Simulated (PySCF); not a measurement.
One ligand Y is varied and pulled off as a radical: Zn(NH2)1–Y. Isolated molecules, 0 K electronic values unless said otherwise. One relaxed conformer stands for each flexible species; it need not be the lowest. Multiplicities are imposed; where one is given, others were not computed. Strings in code marks are SMILES.

All values below come from TPSSh-D3(BJ)/def2-TZVP // TPSS-D3(BJ)/def2-SVP (PySCF). 

| species | coordination number | charge on the central atom (Mulliken) (e) | mean distance from the central atom to its bonded neighbours (Å) | charge on the central atom (meta-Löwdin) (e) |
|---|---|---|---|---|
| ligand removed as a radical ([Zn(NH2)]) | 1 | 0.21 | 1.920 | 0.55 |
| Y = N(CH3)2 ([Zn(NH2)(N(CH3)2)]) | 2 | 0.30 | 1.822 | 1.12 |
| Y = SH ([Zn(NH2)(SH)]) | 2 | 0.42 | 2.005 | 1.11 |
| free radical OH (`[OH]`) | – | – | – | – |
| free radical OCH3 | – | – | – | – |
| free radical SH (`[SH]`) | – | – | – | – |
